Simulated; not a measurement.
# BH2S: composite energy at a relaxed geometry in Python

The task is a composite energy at a relaxed geometry, for BH2S.

Program: an electronic-structure code through its Python package. The levels of theory stand in the script. These are calculated values, not measurements.

## 1. The structure

Bond lengths: B1–S2 1.917 Å, B1–H3 1.108 Å, S2–H4 1.351 Å. Angles: B1–S2–H4 94.1°, S2–B1–H3 121.0°.

No structure file is read: the coordinates are typed or built in the script.

## 2. Script

composite_bh2s.py

```python
'''Relax BH2S cheaply, then refine its energy.'''

import itertools
import logging
import sys

import dft
from ase.data import atomic_numbers, covalent_radii
import numpy as np

logging.basicConfig(stream=sys.stdout, format='%(levelname)s %(message)s')
log = logging.getLogger('calc')
log.setLevel(logging.INFO)

GEOMETRY = '''
B     0.01430   -0.51160    0.79950
S     0.21360    1.11210   -0.20070
H     0.54650   -1.43630    0.49930
H    -0.71890    0.77550   -1.11840
'''


def main() -> None:
    molecule = dft.Crystal.molecule()
    for line in GEOMETRY.strip().splitlines():
        symbol, *xyz = line.split()
        molecule = molecule.atom(symbol, [float(v) for v in xyz])

    setup = (
        molecule.calculation()
        .basis(gaussian='def2-SVP')
        .functional('PBE0')
        .spin('collinear', total=1)
        .accuracy('medium')
    )
    symbols = [site.symbol for site in molecule.cartesian_sites]
    start = np.array([site.position_ang for site in molecule.cartesian_sites], dtype=float)
    r = setup.relax(force_tolerance=0.01, max_steps=100).run(threads=1).report
    end = np.array(r['positions_ang'])
    # pairs closer than 1.2 times the sum of covalent radii, before or after
    radius = [covalent_radii[atomic_numbers[s]] for s in symbols]
    span = lambda where, i, j: np.linalg.norm(where[i] - where[j])
    bonded = [(i, j) for i, j in itertools.combinations(range(len(symbols)), 2) if min(span(start, i, j), span(end, i, j)) < 1.2 * (radius[i] + radius[j])]
    log.info('pair        before    after (A)')
    for i, j in bonded:
        print(f'{symbols[i]}{i}-{symbols[j]}{j}'.ljust(10), f'{span(start, i, j):8.4f} {span(end, i, j):8.4f}')

    minimum = dft.Crystal.molecule()
    for symbol, place in zip(symbols, end):
        minimum = minimum.atom(symbol, place.tolist())
    at_minimum = minimum.calculation().spin('collinear', total=1)
    # MP2 extrapolated to the basis limit, plus the small-basis difference CCSD(T) - MP2
    level = lambda method, basis: at_minimum.basis(gaussian=basis).correlation(method).run(threads=1).report
    small, large, cluster = level('mp2', 'cc-pVDZ'), level('mp2', 'cc-pVTZ'), level('ccsd_t', 'cc-pVDZ')
    corr = lambda each: (each['free_energy_ev'] - each['reference_energy_ev']) / 27.211386246
    mp2_limit = (27 * corr(large) - 8 * corr(small)) / 19
    pieces = {'HF / cc-pVTZ': large['reference_energy_ev'] / 27.211386246, 'MP2 correlation, DZ-TZ limit': mp2_limit, 'CCSD(T) - MP2 / cc-pVDZ': corr(cluster) - corr(small)}
    for name, value in pieces.items():
        log.info(f'{name:32s} {value:14.6f} Ha')
    log.info(f'{"sum":32s} {sum(pieces.values()):14.6f} Ha')
    print('T1 diagnostic', round(cluster['correlation']['coupled_cluster']['t1_diagnostic'], 4))


if __name__ == '__main__':
    main()
```

## 3. What the engine is handed

The package turns the script's settings into the engine's input (first run):

```yaml
crystal:
  periodic: [false, false, false]
  atoms:
    - { symbol: B, position_ang: [0.0143, -0.5116, 0.7995] }
    - { symbol: S, position_ang: [0.2136, 1.1121, -0.2007] }
    - { symbol: H, position_ang: [0.5465, -1.4363, 0.4993] }
    - { symbol: H, position_ang: [-0.7189, 0.7755, -1.1184] }
accuracy: medium
basis:
  gaussian:
    orbitals: def2-SVP
hamiltonian:
  xc: pbe0
magnetization:
  spin_polarized: true
  initial_magnetization: 1.0
relax:
  f_tol: 0.01
  max_steps: 100
```

## 4. Launch

Started as:

```bash
python composite_bh2s.py
```

The log of the run:

```text
INFO pair        before    after (A)
B0-S1        1.9174   1.7424
B0-H2        1.1083   1.2015
S1-H3        1.3509   1.3652
INFO HF / cc-pVTZ                        -423.359983 Ha
INFO MP2 correlation, DZ-TZ limit          -0.279059 Ha
INFO CCSD(T) - MP2 / cc-pVDZ               -0.037464 Ha
INFO sum                                 -423.676505 Ha
T1 diagnostic 0.0181
```

Run time: 15 s. Hardware: 1 thread of Arm Neoverse V2, shared host; peak memory 0.2 GiB.

## 5. How the relaxation of run 0 went

Step by step:

| step | E - E(step 1) (eV) | largest force component (eV/Å) |
| --- | --- | --- |
| 1 | 0.0000 | 3.9728 |
| 2 | -0.5195 | 1.7913 |
| 3 | -0.7549 | 2.2373 |
| 4 | -0.9221 | 1.2503 |
| 5 | -0.9774 | 0.6109 |
| 6 | -0.9416 | 0.6567 |
| 7 | -0.9966 | 0.2332 |
| 8 | -0.9980 | 0.0270 |
| 9 | -0.9980 | 0.0017 |

Step 1 is the start. Step 6 was tried and not accepted.

Before: Bond lengths: B1–S2 1.917 Å, B1–H3 1.108 Å, S2–H4 1.351 Å. Angles: B1–S2–H4 94.1°, S2–B1–H3 121.0°.

After: Bond lengths: B1–S2 1.742 Å, B1–H3 1.202 Å, S2–H4 1.365 Å. Angles: B1–S2–H4 101.5°, S2–B1–H3 131.9°.

Run 0 is this relaxation; the runs after it count from 1.

## 6. What each run gave

From the records of these 3 runs:

| run | basis | method | energy (eV) | <S²> | iterations in all | CPU time (s) |
| --- | --- | --- | --- | --- | --- | --- |
| 1 | cc-pVDZ | mp2 | -11525.0116 | 0.76 | 16 | 0.26 |
| 2 | cc-pVTZ | mp2 | -11527.1542 | 0.76 | 13 | 0.8 |
| 3 | cc-pVDZ | ccsd_t | -11526.0311 | 0.76 | 64 | 1.3 |

## 7. Summary of results

| quantity | value |
| --- | --- |
| T1 diagnostic | 0.0181 |
| runs compared | 3 |

All 3 runs converged, in 13 to 64 cycles. A T1 diagnostic under about 0.02 supports a single-reference treatment, as here. Run 0: After 7 moves the largest shift is 0.381 Å, of atom 1 (B). Reading the output:
- The sum leaves out core correlation, relativity, the Hartree-Fock basis error and zero-point energy; a DZ-TZ extrapolation is rough.
- The run takes the species as open-shell (spin multiplicity 2), which needn't be its ground state.
- Inner cores stay frozen, so this is valence correlation.
- For Al to Cl the sets with a tight d function, cc-pV(X+d)Z, are usual.
- An extrapolation from small basis sets is rough.
